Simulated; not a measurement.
Born–Oppenheimer molecular dynamics of ClH4NSi (7 atoms, charge 0, multiplicity 1). It starts from a relaxed structure.

These are results of an electronic-structure code, RHF/6-31G*, not measurements.

| Quantity | Value |
| --- | --- |
| ensemble | NVT, Langevin thermostat |
| time step | 0.5 fs |
| steps asked | 300 |
| set temperature | 50 K |
| friction | 0.05 /fs |
| seed | 639232 |

Frames 10 fs apart, positions in Å, forces in eV/Å.

Velocities at 25.0 fs (Å/ps):

```
Si -0.28 -0.44 0.88
Cl 0.76 -0.92 -0.67
H -1.81 -7.70 -1.38
N 1.77 0.14 -0.60
H -12.13 6.76 -11.18
H 11.09 6.51 15.45
H -5.47 -9.77 -0.30
```

```xyz
7
Properties=species:S:1:pos:R:3:forces:R:3 time_fs=25.0 energy_less_start_eV=0.035 T=61
Si -0.028 0.014 -0.027 0.41 0.06 -0.32
Cl -0.019 0.010 2.047 0.07 -0.04 0.12
H 1.389 -0.061 -0.470 -0.37 0.04 0.26
N -0.773 1.385 -0.703 0.26 -0.97 0.00
H -1.751 1.399 -0.854 -0.40 0.22 -0.02
H -0.366 2.269 -0.590 0.14 0.98 -0.01
H -0.799 -1.143 -0.448 -0.12 -0.29 -0.03
7
Properties=species:S:1:pos:R:3:forces:R:3 time_fs=35.0 energy_less_start_eV=0.035 T=67
Si -0.027 0.006 -0.032 0.09 0.21 0.04
Cl -0.020 0.004 2.045 0.01 -0.03 0.13
H 1.383 -0.092 -0.418 -0.01 0.10 0.01
N -0.757 1.391 -0.699 -0.81 0.28 -0.29
H -1.745 1.479 -0.902 0.68 -0.42 0.22
H -0.388 2.297 -0.525 0.29 0.22 0.02
H -0.779 -1.156 -0.446 -0.26 -0.36 -0.14
7
Properties=species:S:1:pos:R:3:forces:R:3 time_fs=45.0 energy_less_start_eV=0.034 T=44
Si -0.025 0.006 -0.038 -0.49 0.41 0.23
Cl -0.018 -0.004 2.047 -0.07 -0.06 0.05
H 1.380 -0.092 -0.362 0.36 -0.02 -0.27
N -0.746 1.413 -0.701 -0.20 0.34 0.01
H -1.743 1.410 -0.854 0.48 0.07 0.07
H -0.403 2.355 -0.551 -0.17 -0.79 -0.08
H -0.827 -1.147 -0.467 0.09 0.05 -0.01
7
Properties=species:S:1:pos:R:3:forces:R:3 time_fs=55.0 energy_less_start_eV=0.054 T=32
Si -0.023 0.026 -0.028 0.44 -0.53 -0.55
Cl -0.011 -0.014 2.046 -0.01 -0.06 0.07
H 1.403 -0.063 -0.453 -0.47 0.00 0.27
N -0.737 1.408 -0.702 -0.33 1.37 0.16
H -1.737 1.402 -0.828 0.45 0.11 0.04
H -0.401 2.355 -0.499 -0.36 -1.14 -0.28
H -0.831 -1.122 -0.519 0.28 0.24 0.29
7
Properties=species:S:1:pos:R:3:forces:R:3 time_fs=65.0 energy_less_start_eV=0.040 T=74
Si -0.013 0.046 -0.041 -0.27 -0.10 -0.49
Cl -0.009 -0.015 2.037 0.09 0.08 0.02
H 1.385 -0.074 -0.494 -0.16 0.12 0.24
N -0.742 1.447 -0.718 0.52 0.62 0.46
H -1.727 1.500 -0.889 0.16 -0.07 0.12
H -0.361 2.361 -0.479 -0.39 -0.75 -0.33
H -0.804 -1.122 -0.458 0.04 0.09 -0.02
7
Properties=species:S:1:pos:R:3:forces:R:3 time_fs=75.0 energy_less_start_eV=0.040 T=66
Si -0.012 0.067 -0.055 -0.04 0.44 0.39
Cl -0.004 -0.019 2.033 0.02 0.14 -0.01
H 1.392 -0.013 -0.430 0.19 0.09 -0.10
N -0.752 1.468 -0.712 0.04 -0.15 0.05
H -1.731 1.489 -0.913 0.03 -0.07 0.08
H -0.401 2.395 -0.565 0.06 -0.27 -0.02
H -0.740 -1.132 -0.409 -0.31 -0.18 -0.40
7
Properties=species:S:1:pos:R:3:forces:R:3 time_fs=85.0 energy_less_start_eV=0.036 T=71
Si -0.015 0.092 -0.065 0.31 -0.17 0.38
Cl -0.001 -0.029 2.028 -0.14 0.01 -0.21
H 1.404 0.102 -0.395 0.17 -0.15 -0.09
N -0.746 1.461 -0.721 -0.01 -0.07 -0.05
H -1.697 1.417 -0.990 -0.42 0.22 -0.08
H -0.412 2.385 -0.590 0.03 0.30 0.00
H -0.771 -1.056 -0.564 0.06 -0.13 0.04
7
Properties=species:S:1:pos:R:3:forces:R:3 time_fs=95.0 energy_less_start_eV=0.043 T=47
Si -0.009 0.097 -0.058 0.27 -0.33 -0.69
Cl -0.011 -0.034 2.018 -0.17 0.00 -0.06
H 1.427 0.099 -0.413 -0.29 -0.03 0.13
N -0.749 1.471 -0.744 0.19 0.63 0.33
H -1.716 1.474 -0.971 -0.27 -0.14 -0.02
H -0.445 2.410 -0.541 0.02 -0.45 -0.09
H -0.729 -1.075 -0.634 0.24 0.32 0.41
7
Properties=species:S:1:pos:R:3:forces:R:3 time_fs=105.0 energy_less_start_eV=0.055 T=55
Si 0.007 0.104 -0.049 -0.02 0.24 -0.50
Cl -0.015 -0.034 2.017 -0.06 0.19 0.25
H 1.423 0.089 -0.418 0.06 0.17 0.03
N -0.766 1.484 -0.752 0.14 -0.11 0.46
H -1.757 1.484 -0.923 0.33 0.00 0.13
H -0.430 2.420 -0.560 -0.20 -0.64 -0.16
H -0.622 -1.146 -0.477 -0.25 0.14 -0.21
7
Properties=species:S:1:pos:R:3:forces:R:3 time_fs=115.0 energy_less_start_eV=0.033 T=72
Si 0.022 0.113 -0.051 -0.22 0.31 -0.05
Cl -0.028 -0.043 2.015 -0.03 0.18 0.29
H 1.436 0.199 -0.379 0.22 -0.02 -0.10
N -0.776 1.462 -0.748 0.52 0.09 0.32
H -1.758 1.490 -0.891 -0.30 -0.11 0.03
H -0.415 2.387 -0.593 -0.06 -0.25 -0.11
H -0.627 -1.116 -0.462 -0.13 -0.21 -0.37
7
Properties=species:S:1:pos:R:3:forces:R:3 time_fs=125.0 energy_less_start_eV=0.047 T=60
Si 0.037 0.124 -0.071 0.78 -1.24 0.15
Cl -0.035 -0.053 2.017 -0.03 0.03 -0.25
H 1.476 0.257 -0.404 -0.36 -0.05 0.16
N -0.785 1.422 -0.724 0.60 1.11 -0.09
H -1.760 1.430 -0.815 -1.00 0.03 -0.10
H -0.413 2.343 -0.602 -0.16 -0.03 -0.11
H -0.575 -1.104 -0.626 0.16 0.15 0.25
7
Properties=species:S:1:pos:R:3:forces:R:3 time_fs=135.0 energy_less_start_eV=0.013 T=96
Si 0.058 0.109 -0.075 0.06 0.09 0.03
Cl -0.041 -0.054 2.014 0.01 -0.03 -0.32
H 1.475 0.252 -0.415 0.04 0.11 0.08
N -0.813 1.432 -0.711 0.09 -0.20 0.03
H -1.809 1.436 -0.710 -0.12 0.00 -0.02
H -0.446 2.357 -0.699 0.08 0.11 0.05
H -0.472 -1.130 -0.639 -0.16 -0.10 0.14
```

Of the whole run (150 fs, mean temperature of the second half 59 K): The mean temperature of the second half is 17 % above the set value. A run of 0.15 ps of so small a system gives no equilibrium averages.

Run time: 6.2 min on 1 thread of AMD EPYC 7R43 64-Core Processor (Zen 3) (shared host), peak memory 0.11 GiB.
